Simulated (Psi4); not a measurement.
# A workflow on C2H6S (SMILES CCS)

Wanted: a structure relaxation (HF-3c/MINIX), then vibrational wavenumbers (HF-3c/MINIX) of C2H6S. 

The results are computed with Psi4 1.11.

### 1 The system as given

C2H6S: 9 atoms, total charge 0, spin state singlet. SMILES: `CCS`. The shape is that of a PBE0-D4/def2-TZVP optimisation. This is one conformer, not always the lowest. The run starts from this shape.

Bond lengths: C1–C2 1.514 Å, C2–S3 1.813 Å, C1–H4 1.091 Å, C1–H5 1.094 Å, C1–H6 1.093 Å, C2–H7 1.093 Å, C2–H8 1.092 Å, S3–H9 1.343 Å. Some angles: C1–C2–S3 114.1°, C1–C2–H7 110.8°, C1–C2–H8 111.5°, S3–C2–H7 104.0°, S3–C2–H8 109.1°, C2–C1–H4 111.0°, C2–C1–H5 110.6°, C2–C1–H6 111.0°, C2–S3–H9 96.8°, H7–C2–H8 106.9°.

### 2 A geometry optimisation at HF-3c/MINIX (density fitting) (run 1)

File job.dat:

```
memory 1600 mb

molecule {
  0 1
  C     -0.681060     0.352580    -0.582130
  C      0.639520    -0.221900    -0.114960
  S      0.539160    -1.132170     1.449440
  H     -1.434960    -0.430450    -0.679020
  H     -0.564240     0.844440    -1.552390
  H     -1.058220     1.094540     0.125580
  H      1.015160    -0.960450    -0.827390
  H      1.403980     0.552440    -0.028340
  H      0.140660    -0.099050     2.209210
  symmetry c1
}

set globals {
  reference rks
  geom_maxiter 60
}

E, wfn = opt('hf-3c', return_wfn=True)
```

Started as:

```sh
$ psi4 -i job.dat -o job.out -n 1
```

job.out:

```text
Psi4 1.11 release

gradient() will perform analytic gradient computation.

   => Loading Basis Set <=

    Name: MINIX
    Role: ORBITAL
    Keyword: BASIS

   => HF3C: Empirical Dispersion <=

        s6 =       1.000000
        s8 =       0.877700
        a1 =       0.417100
        a2 =       2.914900

         ---------------------------------------------------------
                                   SCF
                              RKS Reference
                        1 Threads,   1525 MiB Core
         ---------------------------------------------------------

  ==> Geometry <==

    Molecular point group: c1
    Full point group: C1

    Geometry (in Angstrom), charge = 0, multiplicity = 1:

       Center              X                  Y                   Z               Mass
    ------------   -----------------  -----------------  -----------------  -----------------
         C           -0.942883995989     0.894677449218    -1.182240754075    12.000000000000
         C            0.377696004011     0.320197449218    -0.715070754075    12.000000000000
         S            0.277336004011    -0.590072550782     0.849329245925    31.972071174400
[... 5 lines of this table left out ...]
         H           -0.121163995989     0.443047449218     1.609099245925     1.007825032230

  Running in c1 symmetry.

  Rotational constants: A =      0.97356  B =      0.17757  C =      0.16291 [cm^-1]
  Rotational constants: A =  29186.45189  B =   5323.41064  C =   4883.98920 [MHz]
  Nuclear repulsion =  107.631681041256968

  Charge       = 0
  Multiplicity = 1
  Electrons    = 34
  Nalpha       = 17
  Nbeta        = 17

  ==> Algorithm <==

  SCF Algorithm Type is DF.
  DIIS enabled.
  MOM disabled.
  Fractional occupation disabled.
  Guess Type is SAD.
  Energy threshold   = 1.00e-08
  Density threshold  = 1.00e-08
  Integral threshold = 1.00e-12

  ==> Primary Basis <==

  Basis Set: MINIX
    Blend: MINIX
    Number of shells: 18
    Number of basis functions: 30
    Number of Cartesian functions: 31
    Spherical Harmonics?: true
    Max angular momentum: 2

   => Loading Basis Set <=

    Name: (MINIX AUX)
    Role: JKFIT
    Keyword: DF_BASIS_SCF

  ==> Integral Setup <==

  DFHelper Memory: AOs need 0.004 GiB; user supplied 1.118 GiB.
  SCF_SUBTYPE=INCORE selected. In-core MEM_DF algorithm will be used.
  Using in-core AOs.

  ==> MemDFJK: Density-Fitted J/K Matrices <==

    J tasked:                   Yes
    K tasked:                   Yes
    wK tasked:                   No
    Memory [MiB]:              1144
    Algorithm:                 Core
    Schwarz Cutoff:           1E-12
    Mask sparsity (%):       1.3333
    Fitting Condition:        1E-10

   => Auxiliary Basis Set <=

  Basis Set: (MINIX AUX)
    Blend: DEF2-UNIVERSAL-JKFIT
    Number of shells: 124
    Number of basis functions: 386
    Number of Cartesian functions: 453
    Spherical Harmonics?: true
    Max angular momentum: 4

  Minimum eigenvalue in the overlap matrix is 2.1115228004E-01.
  Reciprocal condition number of the overlap matrix is 8.5475029544E-02.
    Using symmetric orthogonalization.

  ==> Pre-Iterations <==

  SCF Guess: Superposition of Atomic Densities via on-the-fly atomic UHF (no occupation information).

   -------------------------
    Irrep   Nso     Nmo
   -------------------------
     A         30      30
   -------------------------
    Total      30      30
   -------------------------

  ==> Iterations <==

                           Total Energy        Delta E     RMS |[F,P]|

   @DF-RKS iter SAD:  -472.28230101708141   -4.72282e+02   0.00000e+00
   @DF-RKS iter   1:  -474.24940120707657   -1.96710e+00   7.16808e-03 ADIIS/DIIS
   @DF-RKS iter   2:  -474.28586648829253   -3.64653e-02   2.28228e-03 ADIIS/DIIS
   @DF-RKS iter   3:  -474.28878631844509   -2.91983e-03   4.78680e-04 ADIIS/DIIS
   @DF-RKS iter   4:  -474.28904660943988   -2.60291e-04   1.10845e-04 ADIIS/DIIS
   @DF-RKS iter   5:  -474.28905805548510   -1.14460e-05   1.94212e-05 DIIS
   @DF-RKS iter   6:  -474.28905851417193   -4.58687e-07   4.47894e-06 DIIS
   @DF-RKS iter   7:  -474.28905853869344   -2.45215e-08   7.83986e-07 DIIS
   @DF-RKS iter   8:  -474.28905853947424   -7.80801e-10   1.87356e-07 DIIS
   @DF-RKS iter   9:  -474.28905853952432   -5.00791e-11   3.75109e-08 DIIS
   @DF-RKS iter  10:  -474.28905853952614   -1.81899e-12   7.13894e-09 DIIS
  Energy and wave function converged.

  ==> Post-Iterations <==

    Orbital Energies [Eh]
    ---------------------

    Doubly Occupied:

       1A    -91.271001     2A    -11.196492     3A    -11.161466
       4A     -8.890777     5A     -6.540083     6A     -6.538520
       7A     -6.535658     8A     -1.075859     9A     -0.940221
      10A     -0.820441    11A     -0.642601    12A     -0.597528
      13A     -0.558455    14A     -0.523983    15A     -0.493599
      16A     -0.438783    17A     -0.346622

    Virtual:

      18A      0.300259    19A      0.422442    20A      0.596208
      21A      0.613279    22A      0.653851    23A      0.731065
      24A      0.749631    25A      0.762407    26A      0.925553
      27A      0.969858    28A      0.994024    29A      1.052852
      30A      1.218661

    Final Occupation by Irrep:
              A
    DOCC [    17 ]
    NA   [    17 ]
    NB   [    17 ]

  @DF-RKS Final Energy:  -474.28905853952614

   => Energetics <=

    Nuclear Repulsion Energy =            107.6316810412569680
    One-Electron Energy =                -866.6886763846418944
    Two-Electron Energy =                 284.7722508740740750
    Total Energy =                       -474.2890585395261382

Computation Completed

[... 12 lines left out ...]
 Dipole Y            :         -3.3917564            3.9724751            0.5807186
[... 105 lines left out ...]
	                                 ==> Convergence Check <==
[... 6 lines left out ...]
	   Step    Total Energy     Delta E     Max Force     RMS Force      Max Disp      RMS Disp   ~
[... 103 lines left out ...]
                           Total Energy        Delta E     RMS |[F,P]|
[... 2 lines left out ...]
   @DF-RKS iter   1:  -474.29120646872633   -6.17232e-03   2.50058e-04 ADIIS/DIIS
[... 1 line left out ...]
   @DF-RKS iter   3:  -474.29126191986308   -4.63650e-06   2.15813e-05 DIIS
[... 1 line left out ...]
   @DF-RKS iter   5:  -474.29126274108643   -6.29628e-08   1.66129e-06 DIIS
[... 1 line left out ...]
   @DF-RKS iter   7:  -474.29126274747358   -5.34556e-10   1.32038e-07 DIIS
[... 1 line left out ...]
   @DF-RKS iter   9:  -474.29126274750911   -1.47793e-12   5.46413e-09 DIIS
[... 4 lines left out ...]
    Final Occupation by Irrep:
[... 9 lines left out ...]
    Nuclear Repulsion Energy =            105.7956449577580287
[... 1 line left out ...]
    Two-Electron Energy =                 283.0188535673546539
[... 15 lines left out ...]
 Dipole X            :          1.8808308           -1.9994260           -0.1185952
[... 1 line left out ...]
 Dipole Z            :          3.8214244           -4.1857849           -0.3643604
[... 85 lines left out ...]
	Measures of convergence in internal coordinates in au.
[... 6 lines left out ...]
	  Convergence Criteria     1.00e-06 *    3.00e-04 *             o    1.20e-03 *             o
[... 72 lines left out ...]
   @DF-RKS iter   0:  -474.29151966101193   -4.74292e+02   8.68958e-04
[... 1 line left out ...]
   @DF-RKS iter   2:  -474.29146859723636   -1.42353e-05   4.34992e-05 DIIS
[... 1 line left out ...]
   @DF-RKS iter   4:  -474.29147221549823   -3.90164e-07   3.98170e-06 DIIS
[... 1 line left out ...]
   @DF-RKS iter   6:  -474.29147225213512   -2.62065e-09   3.14614e-07 DIIS
[... 1 line left out ...]
   @DF-RKS iter   8:  -474.29147225235926   -6.19593e-12   1.03005e-08 DIIS
[... 1 line left out ...]
  Energy and wave function converged.
[... 9 lines left out ...]
  @DF-RKS Final Energy:  -474.29147225235999
[... 4 lines left out ...]
    One-Electron Energy =                -863.8262801754401607
[... 1 line left out ...]
    Total Energy =                       -474.2914722523599949
[... 15 lines left out ...]
 Dipole Y            :         -3.4538930            4.0460975            0.5922045
[... 84 lines left out ...]
	                                 ==> Convergence Check <==
[... 6 lines left out ...]
	   Step    Total Energy     Delta E     Max Force     RMS Force      Max Disp      RMS Disp
[... 72 lines left out ...]
                           Total Energy        Delta E     RMS |[F,P]|
[... 2 lines left out ...]
   @DF-RKS iter   1:  -474.29147649846175    1.23110e-03   2.10656e-05 DIIS
[... 1 line left out ...]
   @DF-RKS iter   3:  -474.29147685956082   -2.77108e-08   1.89775e-06 DIIS
[... 1 line left out ...]
   @DF-RKS iter   5:  -474.29147686452291   -1.52795e-10   8.98565e-08 DIIS
[... 1 line left out ...]
   @DF-RKS iter   7:  -474.29147686453553    0.00000e+00   4.49965e-09 DIIS
[... 4 lines left out ...]
    Final Occupation by Irrep:
[... 9 lines left out ...]
    Nuclear Repulsion Energy =            106.1781174789532542
[... 1 line left out ...]
    Two-Electron Energy =                 283.3951250920642906
[... 15 lines left out ...]
 Dipole X            :          1.8773763           -1.9998430           -0.1224666
[... 1 line left out ...]
 Dipole Z            :          3.7916498           -4.1632739           -0.3716241
[... 85 lines left out ...]
	Measures of convergence in internal coordinates in au.
[... 6 lines left out ...]
	  Convergence Criteria     1.00e-06 *    3.00e-04 *             o    1.20e-03 *             o
[... 72 lines left out ...]
   @DF-RKS iter   0:  -474.29137701639627   -4.74291e+02   6.84919e-05
[... 1 line left out ...]
   @DF-RKS iter   2:  -474.29147773862297   -1.49766e-07   4.30926e-06 DIIS
[... 1 line left out ...]
   @DF-RKS iter   4:  -474.29147777339779   -2.05074e-09   2.65948e-07 DIIS
[... 1 line left out ...]
   @DF-RKS iter   6:  -474.29147777354336   -1.31877e-11   2.78745e-08 DIIS
[... 1 line left out ...]
  Energy and wave function converged.
[... 1 line left out ...]
  ==> Post-Iterations <==

    Orbital Energies [Eh]
    ---------------------

    Doubly Occupied:

       1A    -91.269704     2A    -11.196808     3A    -11.161789
       4A     -8.889316     5A     -6.538403     6A     -6.536980
       7A     -6.534192     8A     -1.064092     9A     -0.934967
      10A     -0.822808    11A     -0.638173    12A     -0.594376
      13A     -0.548664    14A     -0.524633    15A     -0.497270
      16A     -0.436818    17A     -0.346000

    Virtual:

      18A      0.287438    19A      0.403940    20A      0.577466
      21A      0.610260    22A      0.663179    23A      0.735441
      24A      0.752278    25A      0.768119    26A      0.928699
      27A      0.967952    28A      0.989565    29A      1.042508
      30A      1.195228

    Final Occupation by Irrep:
              A
    DOCC [    17 ]
    NA   [    17 ]
    NB   [    17 ]

  @DF-RKS Final Energy:  -474.29147777354535

   => Energetics <=

    Nuclear Repulsion Energy =            106.1780403858284245
    One-Electron Energy =                -863.8605264666032326
    Two-Electron Energy =                 283.3952700856810907
    Total Energy =                       -474.2914777735453526

Computation Completed

Properties will be evaluated at   0.000000,   0.000000,   0.000000 [a0]

Properties computed using the SCF density matrix

 Multipole Moments:

 ------------------------------------------------------------------------------------
     Multipole            Electronic (a.u.)      Nuclear  (a.u.)        Total (a.u.)
 ------------------------------------------------------------------------------------

 L = 1.  Multiply by 2.5417464519 to convert [e a0] to [Debye]
 Dipole X            :          1.8750593           -1.9964925           -0.1214333
 Dipole Y            :         -3.4470900            4.0392467            0.5921567
 Dipole Z            :          3.7915687           -4.1625816           -0.3710129
 Magnitude           :                                                    0.7092575

 ------------------------------------------------------------------------------------

	total time  =          1 seconds =       0.02 minutes

         ------------------------------------------------------------
                                   SCF GRAD
         ------------------------------------------------------------

  ==> Geometry <==

    Molecular point group: c1
    Full point group: C1

    Geometry (in Angstrom), charge = 0, multiplicity = 1:

       Center              X                  Y                   Z               Mass
    ------------   -----------------  -----------------  -----------------  -----------------
         C           -0.960797554078     0.908521788521    -1.197718349399    12.000000000000
         C            0.396052411156     0.313941388745    -0.737146450068    12.000000000000
         S            0.279343571738    -0.595170333456     0.866942545188    31.972071174400
[... 5 lines of this table left out ...]
         H           -0.164868992372     0.469844936957     1.607099844537     1.007825032230

  Nuclear repulsion =  106.178040385828425

   => Auxiliary Basis Set <=

  Basis Set: (MINIX AUX)
    Blend: DEF2-UNIVERSAL-JKFIT
    Number of shells: 124
    Number of basis functions: 386
    Number of Cartesian functions: 453
    Spherical Harmonics?: true
    Max angular momentum: 4

  -Total Gradient:
     Atom            X                  Y                   Z
    ------   -----------------  -----------------  -----------------
       1       -0.000048585672     0.000008314994    -0.000027620611
       2        0.000066767845     0.000029347229     0.000026533157
       3       -0.000015566996     0.000007332175     0.000039220298
[... 5 lines of this table left out ...]
       9        0.000022572095    -0.000037974118    -0.000042890289

	total time  =          0 seconds =       0.00 minutes

    			-----------------------------------------

    			 OPTKING 3.0: for geometry optimizations

    			        with contributions from

    			-----------------------------------------

	                            ===> Fragment 1 <==

	 Z (Atomic Numbers)          Masses                          Geom
	       6.000000            12.000000         -1.81564424  1.71685736 -2.26335966
	       6.000000            12.000000          0.74843059  0.59326324 -1.39300490
	      16.000000            31.972071          0.52788285 -1.12470893  1.63828398
[... 5 lines of this table left out ...]
	       1.000000             1.007825         -0.31155724  0.88787825  3.03697856

	 - Coordinate -           - BOHR/RAD -       - ANG/DEG -
	 R(1,2)           =         2.931631           1.551352
	 R(1,4)           =         2.049438           1.084516
	 R(1,5)           =         2.052853           1.086323
[... 29 lines of this table left out ...]
	 D(8,2,3,9)       =         1.116589          63.975847

	        --- Internal Coordinate Step in ANG or DEG, aJ/ANG or AJ/DEG ---
	-------------------------------------------------------------------------------
	           Coordinate      Previous         Force          Change          New
	           ----------      --------        ------          ------        ------
	               R(1,2)       1.55135       -0.00051       -0.00009       1.55126
	               R(1,4)       1.08452        0.00022        0.00003       1.08455
	               R(1,5)       1.08632        0.00011        0.00001       1.08634
[... 29 lines of this table left out ...]
	           D(8,2,3,9)      63.97585       -0.00000        0.05202      64.02786
	-------------------------------------------------------------------------------

	                                 ==> Convergence Check <==

	Measures of convergence in internal coordinates in au.

	Criteria marked as inactive (o), active & met (*), and active & unmet ( ).

	----------------------------------------------------------------------------------------------
	   Step    Total Energy     Delta E     Max Force     RMS Force      Max Disp      RMS Disp
	----------------------------------------------------------------------------------------------
	  Convergence Criteria     1.00e-06 *    3.00e-04 *             o    1.20e-03 *             o
	----------------------------------------------------------------------------------------------
	     5    -474.29147777   -9.09e-07 *    6.18e-05 *    2.15e-05 o    1.20e-03 *    3.39e-04 o  ~
	----------------------------------------------------------------------------------------------

Next Geometry in Ang
	Fragment 1 (Ang)

	    C  -0.9607098532   0.9085007313  -1.1975432856
	    C   0.3961234186   0.3138520248  -0.7373134678
	    S   0.2796803910  -0.5949149128   0.8669585552
[... 5 lines of this table left out ...]
	    H  -0.1657463535   0.4698945196   1.6069034945

    Final optimized geometry and variables:
    Molecular point group: c1
    Full point group: C1

    Geometry (in Angstrom), charge = 0, multiplicity = 1:

    C           -0.960797554078     0.908521788521    -1.197718349399
    C            0.396052411156     0.313941388745    -0.737146450068
    S            0.279343571738    -0.595170333456     0.866942545188
[... 5 lines of this table left out ...]
    H           -0.164868992372     0.469844936957     1.607099844537

    Psi4 run time: 0:00:09.54

[set-up sections that repeat, and orbital energies of the middle runs, are left out above]
```

Standard output:

```text
Optimizer: Optimization complete!
```

Run time: 12 s. Hardware: 1 thread of Intel Xeon Platinum 8259CL at 2.50GHz (Skylake/Cascade Lake), shared host; peak memory 0.22 GiB.

The path in brief:

```
step  energy from the first frame kept (eV)  largest force (eV/Å)
   0                                 0.0000                1.6649
   1                                -0.0600                0.2581
   2                                -0.0657                0.0830
   3                                -0.0658                0.0266
   4                                -0.0658                0.0040
```

After the run. Bond lengths: C1–C2 1.551 Å, C2–S3 1.847 Å, C1–H4 1.085 Å, C1–H5 1.086 Å, C1–H6 1.084 Å, C2–H7 1.088 Å, C2–H8 1.087 Å, S3–H9 1.371 Å. Some angles: C1–C2–S3 113.0°, C1–C2–H7 109.8°, C1–C2–H8 110.2°, S3–C2–H7 106.3°, S3–C2–H8 109.9°, C2–C1–H4 110.4°, C2–C1–H5 110.0°, C2–C1–H6 110.7°, C2–S3–H9 96.1°, H7–C2–H8 107.3°.

[end of part 1 of 2]
